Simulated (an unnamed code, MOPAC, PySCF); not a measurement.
Quantity: vertical ionisation energy (energy after one electron is removed minus that of the parent at the parent's geometry), in eV, for 18 gas-phase cases. Each level is set beside frozen-core CCSD(T)/cc-pVTZ (unnamed code) at the same geometry; that level has limits of its own, so these are differences and not errors against nature. The cases were drawn at random from main-group species without core potentials whose T1 diagnostic is under 0.02 (0.04 for open shells) and whose DFT solution showed no instability where it was tested. HF, MP2 and DFT values come from PySCF or the unnamed code, semi-empirical ones (differences of heats of formation) from MOPAC.

```tsv
case	reference level	PBE-D3(BJ)/def2-TZVP
`C=CC[SeH]` (C–C–C–Se torsion -115°, C–C–Se–H torsion 57°)	8.82	8.53
`CSSS` (C–S–S–S torsion 83°, S–S–S–H torsion -91°)	9.06	8.73
`C/C=C\C`	9.39	9.06
`CN(C)C`	8.33	8.14
`CCC=O` (C–C–C–O torsion 124°)	9.96	9.63
`C=CCF` (C–C–C–F torsion 0°)	10.31	9.97
`COC`	10.09	9.72
`CN(C)C`	8.36	8.16
`O`	12.48	12.69
`C=[Si]1[SiH2][SiH2]1`	8.51	8.45
`B=C(C)C`	8.26	8.05
`O`	12.46	12.67
`O=[CH][GeH3]`	9.42	9.26
`B1=CB1`	10.77	10.61
`C=N[SiH]=[SiH2]` (C–N–Si–Si torsion 168°)	7.84	7.78
`BBCN`	9.07	8.62
`COC`	10.09	9.72
`COC=O` (C–O–C–O torsion 0°)	10.98	10.78
```

```
level                                            cases  mean signed difference  mean absolute difference  largest
-----------------------------------------------  -----  ----------------------  ------------------------  -------
B3LYP-D3(BJ)/def2-TZVP                               7                  -0.031                     0.110   +0.230
PBE-D3(BJ)/def2-TZVP                                18                  -0.203                     0.249    -0.44
ωB97X-D3(BJ)/def2-TZVP                               4                  +0.077                     0.159   +0.235
frozen-core MP2/cc-pVTZ                             18                  +0.199                     0.210    +0.49
B3LYP/6-31G*                                        17                  -0.190                     0.224   -0.426
PBE/6-31G*                                          16                  -0.357                     0.357    -0.69
SVWN5/6-31G*                                        15                  -0.199                     0.263    -0.56
minus the HOMO energy of AM1                        17                  +0.264                      0.52    -1.12
minus the HOMO energy of B3LYP-D3(BJ)/def2-TZVP      7                   -2.78                      2.78    -3.85
minus the HOMO energy of B3LYP/6-31G*               17                   -3.04                      3.04    -4.57
minus the HOMO energy of HF/3-21G                   17                   +0.56                      0.65    +1.32
minus the HOMO energy of HF/6-31G*                  17                   +0.66                      0.83    +1.51
minus the HOMO energy of HF/STO-3G                  17                   -1.70                      1.70    -3.83
minus the HOMO energy of PBE-D3(BJ)/def2-TZVP       18                   -3.85                      3.85    -5.50
minus the HOMO energy of PM3                        17                   +0.47                      0.52    +1.40
minus the HOMO energy of PM6                        17                  -0.260                     0.352    -1.00
minus the HOMO energy of PM7                        17                  -0.005                     0.355    -1.12
minus the HOMO energy of SVWN5/6-31G*               17                   -4.12                      4.12    -6.22
minus the HOMO energy of ωB97X-D3(BJ)/def2-TZVP      4                  -0.035                     0.395    -0.86
HF/6-31G*                                           16                   -1.18                      1.18    -1.64
HF/cc-pVTZ                                          18                   -1.32                      1.32    -1.67
```

PBE-D3(BJ)/def2-TZVP lies farthest off for `BBCN` (-0.44 eV); `COC` (-0.375 eV); `COC` (-0.375 eV). It lies closest for `C=[Si]1[SiH2][SiH2]1` (-0.059 eV); `C=N[SiH]=[SiH2]` (C–N–Si–Si torsion 168°) (-0.064 eV); `B1=CB1` (-0.163 eV).
